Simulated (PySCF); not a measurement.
An unknown is described by computed data only.

Elements present: C and H. Monoisotopic mass: 80.0626 u.

- UV, first state: lowest singlet excitation: 5.49 eV (226 nm, f = 0.006) [TDDFT PBE0/def2-SVPD]
- Polarisability: 73.8 au [PBE0/def2-SVPD]
- 13C NMR: chemical shifts (computed TMS as zero) by class: 158.5 (1 C), 113.8 (1 C), 92.5 (1 C), 84.7 (1 C), 29.6 (1 C), 15.9 (1 C) ppm [GIAO PBE0/pcSseg-1]
- Rotational structure: rotational constants A, B, C: 7.606, 2.004, 1.709 GHz [GFN2-xTB]
- 1H NMR: chemical shifts (computed TMS as zero) by class: 6.30 (1 H), 5.68 (1 H), 2.89 (1 H), 2.58 (2 H), 1.08 (3 H) ppm [GIAO PBE0/pcSseg-1]
- UV, strongest line: among the 6 lowest singlet transitions: S2 at 5.63 eV (220 nm, f = 0.325) [TDDFT PBE0/def2-SVPD]

The electronic properties come from PySCF, for the isolated species, density fitting. Levels stand in brackets. Isolated species at its GFN2-xTB geometry (one conformer only). NMR values are class means; diastereotopic atoms form classes of their own.

Q: Which formula fits the mass and the elements?

A: C6H8 (calculated 80.0626). No other formula that holds each of these elements comes within 0.0003 u with a fitting electron parity and a possible valence count.

Q: Give a SMILES that accounts for the data.

A: Numbering: `[CH:1]#[C:2]/[CH:3]=[CH:4]\[CH2:5][CH3:6]`. Its formula, C6H8, gives 3 degrees of unsaturation: 0 rings and 3 π bonds in the structure found. 6 carbons fall into 6 classes; from least to most shielded: alkene CH carbon [C4] (158.5 ppm), alkene CH carbon [C3] (113.8 ppm), terminal alkyne carbon [C1] (92.5 ppm), alkyne carbon [C2] (84.7 ppm), allylic carbon [C5] (29.6 ppm), methyl carbon [C6] (15.9 ppm). Hydrogen classes from least to most shielded: 1 H on an alkene CH carbon, C4 (6.30 ppm), 1 H on an alkene CH carbon, C3 (5.68 ppm), 1 H on a terminal alkyne carbon, C1 (2.89 ppm), 2 H on an allylic carbon, C5 (2.58 ppm, a mean of values up to 1.0 ppm apart in this geometry), 3 H on a methyl carbon, C6 (1.08 ppm). S1 is mainly HOMO−1→LUMO (weight 0.95); the largest Löwdin shares of the orbital it empties are 0.42 on the terminal alkyne carbon, 0.40 on the alkyne carbon, 0.07 on an alkene CH carbon and 0.04 on the alkyne hydrogen, of the orbital it fills 0.28 on an alkene CH carbon, 0.20 on an alkene CH carbon, 0.17 on the terminal alkyne carbon and 0.14 on the alkyne carbon. The optimised geometry has point group C1 and is an asymmetric top. Structure: `C#C/C=C\CC`. Computed isomers that give other values at the same levels: `C#CC/C=C\C` (rotational constant A: 8.814 GHz; this holds for the one conformer computed); `C=C(C)C#CC` (13C chemical shifts (computed TMS as zero) by class: 135.4 (1 C), 128.1 (1 C), 95.7 (1 C), 87.3 (1 C), 27.3 (1 C), 5.6 (1 C) ppm); `C1=CCCC=C1` (13C chemical shifts (computed TMS as zero) by class: 133.7 (2 C), 132.0 (2 C), 25.7 (2 C) ppm). The assignments are read from this structure; whether some other isomer fits the data as well wasn't checked.

Shape of the structure used: `[CH:1]#[C:2]/[CH:3]=[CH:4]\[CH2:5][CH3:6]`: C3–C4–C5–C6 122°.

Run times: 5 timed runs behind this (inputs of 14 atoms) took 13 to 41 s of wall time each (median 21 s), on one thread of Arm Neoverse N1 or Intel Xeon at 2.6 GHz (where recorded). Of these: PBE0/pcSseg-1 NMR shielding (3 runs), 13 to 21 s each; TDDFT PBE0/def2-SVPD, 25 s. This isn't a like-for-like benchmark. Some hosts were shared, so the times are rough.
